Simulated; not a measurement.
The multiplicity was assumed; other spin states weren't computed.

Cartesian coordinates (Å):
```xyz
19

Fe     0.0003    -0.0009     0.0011
O      2.1313    -0.0464    -0.0036
H      2.7175     0.7271    -0.0040
H      2.7117    -0.8242    -0.0025
O      0.0260     2.1026    -0.0013
H     -0.0156     2.6863     0.7738
H     -0.0174     2.6829    -0.7788
O      0.0015     0.0010     2.1293
H      0.7476     0.2075     2.7145
H     -0.7449    -0.2045     2.7146
O     -2.1309     0.0471     0.0022
H     -2.7091     0.8266     0.0040
H     -2.7193    -0.7248     0.0022
O     -0.0256    -2.1040     0.0011
H      0.0171    -2.6868     0.7768
H      0.0162    -2.6854    -0.7757
O     -0.0020    -0.0008    -2.1277
H      0.7453     0.2005    -2.7132
H     -0.7494    -0.2037    -2.7126
```
Charge +2, spin multiplicity 5.

### Question
Predict the total energy, charge on the central atom (Mulliken) and highest occupied spin orbital from the program with PBE0-D3(BJ)/def2-TZVP // r2SCAN-D4/def2-SVP.

### Answer

total energy: -1721.3669 Ha
charge on the central atom (Mulliken): 1.01 e
highest occupied spin orbital: -14.39 eV
